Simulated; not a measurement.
**AlH₃, triplet: the ladder up to full CI**

Geometry: a point of a breathe scan, not a stationary point.

```csv
atom,x (Å),y (Å),z (Å)
Al,0.0000,0.1802,-0.2316
H,0.0000,-3.3240,-1.8261
H,1.0188,-0.7503,4.0132
H,-1.0188,-0.7503,4.0132
```

Basis cc-pVDZ. Correlated methods freeze the noble-gas cores, which leaves 6 electrons in 28 orbitals. R marks a restricted (for open shells ROHF) determinant, U an unrestricted one. Active spaces: pair = (4e, 4o) about the gap; valence = (6e, 7o) chosen from the atoms' valence shells.

Full CI is exact within this basis and frozen core; it isn't the basis-set limit. The frozen core follows each run's orbitals, which can shift R against U totals by a few meV.

Coupled cluster chose its determinant by trial CCSD, here up to 0.27 eV above the lowest Hartree–Fock solution of its kind, and MP2 stands on that determinant too.

The UHF ⟨S²⟩ is 2.925 and the T1 diagnostic (RCCSD) is 0.0412. The largest doubles amplitude (RCCSD) is 0.502.

```
    level  E − E(determinant under the R cluster runs) (eV)
     RMP2                                           -2.2929
   RCCSD*                                           -4.0353
RCCSD(T)*                                           -4.0619
```

Question: Estimate how far full CI in cc-pVDZ lies from RCCSD(T). The table doesn't fix it; the size of (T) and the diagnostics are the guide.

Answer: Full CI in cc-pVDZ lies 1.0 kJ/mol below RCCSD(T), which is 38 % of the (T) step (-2.6 kJ/mol). More than one determinant leads, and the rest is a large part of (T).

The other levels:

```
                   level  E − E(full CI) (kJ/mol)  share of correlation (%)  wall time
                BCCD(T)*                      1.1                     99.72      4.4 s
                 RCCSDT*                      0.0                     99.99          –
              RCCSDT(Q)*                      0.0                    100.00       14 s
     CASSCF (pair space)                    139.1                     64.59          –
     NEVPT2 (pair space)                     45.8                     88.34      1.6 s
  CASSCF (valence space)                     76.0                     80.66          –
  NEVPT2 (valence space)                     25.3                     93.57      2.3 s
  MRCISD (valence space)                      2.7                     99.32          –
MRCISD+Q (valence space)                      0.0                    100.00      2.8 s
```

An asterisk marks runs whose energy the program itself flagged as in doubt.

The correlation energy at full CI, counted from the determinant under the R cluster runs, is -4.072 eV. That run took 1.9 min on 1 thread of Arm Neoverse V1, shared host over 5,365,800 determinants.

Run but not shown, since their state or frozen core can't be matched to the reference's or they repeat it: RHF, UHF, UMP2, CISD, UCCSD, UCCSD(T), UCCSDT, UCCSDT(Q).

Times hold each run's SCF and search for its determinant on a shared host, so for small cases they say little of a method's own cost; they ran on 1 thread of Arm Neoverse V1.

The full-CI state has the irrep A'' of Cs, in the program's axes.

Natural occupations of full CI about the gap: 1.886 1.548 1.000 0.980 0.450 0.045 0.045 0.013 0.010 0.010; effectively unpaired electrons, Σ n²(2−n)², 3.04. No single determinant describes this state well, so single-reference rows can miss without a flag.
